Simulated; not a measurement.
Input file:

```yaml
crystal:
  periodic: [false, false, false]
  atoms:
    - {symbol: C, position_ang: [0.000000, 0.049608, 1.179588]}
    - {symbol: S, position_ang: [0.000000, -0.061689, -0.524179]}
    - {symbol: H, position_ang: [0.000000, 0.998979, 1.690196]}
    - {symbol: H, position_ang: [0.000000, -0.879228, 1.728954]}
    - {symbol: H, position_ang: [0.000000, 1.251603, -0.799831]}
basis:
  gaussian: {orbitals: "6-31G*"}
total_charge: 1
magnetization: {spin_polarized: false, initial_magnetization: 2}
correlation: {method: sc_nevpt2, electrons: outside_noble_gas, active_space: {window: {electrons: 4, orbitals: 4}, states: [{multiplicity: 3, weights: [0]}]}}
```

```sh
$ dft run in.yaml --threads 1 --pin off --events-out ev --progress --plain --max-ram 2393MiB
```

Problem. What does the program do with this input?

Solution. Refused. The input was made wrong on purpose (impossible set of states or weights), so the run isn't a sound calculation of what was asked.
```
Error: set 0 asks for 1 states and needs as many positive weights; it has [0.0]
```

Time and hardware: the calculation behind this (5 atoms in its input) lasted 0.03 s of wall time on one thread of Intel Xeon at 2.6 GHz. The host was shared, so the time is rough. The program was a development build.
